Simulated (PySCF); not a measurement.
# HOMO energy and vertical ionisation energy

ωB97X-D3(BJ)/ma-def2-TZVP single points (PySCF) on relaxed neutral molecules. The ionisation energy is the difference of two SCF energies at the neutral's structure.

| molecule | −ε(HOMO) / eV | vertical ionisation energy / eV |
| --- | --- | --- |
| 1,2-dithiolane, `C1CSSC1` (C3H6S2) | 8.08 | 7.98 |
| thietane, `C1CSC1` (C3H6S) | 8.75 | 8.71 |
| ethenethione, `C=C=S` (C2H2S) | 8.89 | 8.97 |
| thiirane, `C1CS1` (C2H4S) | 9.04 | ? |
| methanethial, `C=S` (CH2S) | 9.20 | 9.39 |
| 2-propanethiol, `CC(C)S` (C3H8S) | 9.24 | 9.22 |
| 1-propanethiol, `CCCS` (C3H8S) | 9.26 | 9.27 |

Fit a straight line to the complete rows and predict the ionisation energy of thiirane, `C1CS1` (C2H4S).

IE = -1.195 + 1.136·(−ε) (6 points, rms 0.07 eV, correlation 0.988). At 9.04 this gives 9.07 eV; the calculation itself gave 9.09 eV, so the fit is off by 0.02.

(thiirane) Hardware: 1 thread of Arm Neoverse V1, shared with other jobs. Command: `OMP_NUM_THREADS=1 python redox_run.py task.json out`. Structures, frequencies and single points: 2.6 min.
